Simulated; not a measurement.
Litharge PbO, treated with RPBE (PAW).

Run with plane-wave cutoff 520 eV, 8×8×8 k mesh, Fermi–Dirac smearing 0.01 eV, scalar-relativistic PAW data made under PBE.

Properties against volume:

Shape and atoms are relaxed at each volume. The pressures are no larger than the relaxation's leftover stresses: read them all as about zero, not as a trend.

```json
[
 {"V (Å³/atom)": "31.836", "P (GPa)": "0.02", "direct gap at Γ (eV)": "1.919", "c (Å)": "7.529", "a (Å)": "4.113"},
 {"V (Å³/atom)": "32.499", "P (GPa)": "0.01", "direct gap at Γ (eV)": "1.934", "c (Å)": "7.687", "a (Å)": "4.112"},
 {"V (Å³/atom)": "33.163", "P (GPa)": "0.00", "direct gap at Γ (eV)": "1.947", "c (Å)": "7.842", "a (Å)": "4.113"},
 {"V (Å³/atom)": "33.826", "P (GPa)": "-0.03", "direct gap at Γ (eV)": "1.957", "c (Å)": "7.991", "a (Å)": "4.115"},
 {"V (Å³/atom)": "34.489", "P (GPa)": "-0.02", "direct gap at Γ (eV)": "1.971", "c (Å)": "8.154", "a (Å)": "4.113"}
]
```

A straight line through the gaps at Γ against ln V gives a volume deformation potential dE_g(Γ)/d ln V of 0.6 eV: the gap at Γ narrows under compression.

Note: RPBE has no dispersion term and hardly binds the layers here. The relaxation started at 19.9 Å³/atom, close to the real crystal, and ended at 33.2 Å³/atom with the layers far apart. The series thus shows nearly separate PbO layers, with almost all of the volume change in their spacing, and its gaps and deformation potential don't carry over to real litharge.

Spin–orbit coupling is not included; with these elements it can move the gap by several tenths of an eV or more.
